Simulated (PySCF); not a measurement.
From orbital energies to excitation energies

Compound: 2-pentyne, C5H8.
Structure used (PBE0-D3(BJ)/def2-SVP), in Å, numbered top down from 1:
```
atom  x, y, z in Å
C1     2.8003    0.5517    0.2894
C2     1.4382    0.0648    0.1353
C3     0.3063   -0.3506    0.0056
C4    -1.0693   -0.8136   -0.1482
C5    -2.1009    0.3099   -0.0642
H6     3.5028   -0.0222   -0.3354
H7     2.8817    1.6101   -0.0048
H8     3.1393    0.4697    1.3342
H9    -1.1661   -1.3371   -1.1152
H10   -1.2816   -1.5740    0.6233
H11   -3.1196   -0.0872   -0.1873
H12   -1.9279    1.0620   -0.8479
H13   -2.0464    0.8217    0.9079
```

Method used: PySCF 2.14.0, density-fitted response routines, TDDFT B3LYP/def2-SVPD, vertical, gas phase, core orbitals frozen in the response.

Orbital energies (eV): HOMO-3 -10.08, HOMO-2 -9.82, HOMO-1 -6.92, HOMO -6.88, LUMO 0.39, LUMO+1 0.74, LUMO+2 1.26.

Computed singlets:

```
state  E (eV)       f
   S1    6.25  0.0011
   S2    6.38   0.024
   S3    6.50  0.0019
   S4    6.62  0.0020
   S5    6.64  0.0011
   S6    7.08   0.024
```

Task: Assign a leading configuration to S1 and S2 and set E beside the orbital difference Δε.

Result: 

| state | leading configuration | weight | Δε (eV) | E (eV) | E − Δε (eV) | f | other configurations |
| --- | --- | --- | --- | --- | --- | --- | --- |
| S1 | HOMO→LUMO | 0.81 | 7.26 | 6.25 | -1.01 | 0.0011 | – |
| S2 | HOMO-1→LUMO | 0.91 | 7.31 | 6.38 | -0.93 | 0.024 | – |

E − Δε runs from -1.01 to -0.93 eV. Among themselves, these states come in the order of their orbital differences.

H and L stand for HOMO and LUMO. The other states: S3 6.50 eV, f 0.0019, H→L+1 (50%), H-1→L+2 (16%), H→L (16%); S4 6.62 eV, f 0.0020, H-1→L+1 (50%), H→L+2 (27%); S5 6.64 eV, f 0.0011, H-1→L+2 (71%), H→L+1 (16%); S6 7.08 eV, f 0.024, H→L+3 (25%), H-1→L+1 (22%), H-1→L+3 (19%).

Summed over the main configurations (up to three a state, each over 8%) of all 6 singlets, the electron leaves HOMO-1 with weight 2.68 and HOMO with weight 2.15.

The TDDFT B3LYP/def2-SVPD run behind this (13 atoms in its input) needed 44 s on one thread (processor not recorded).
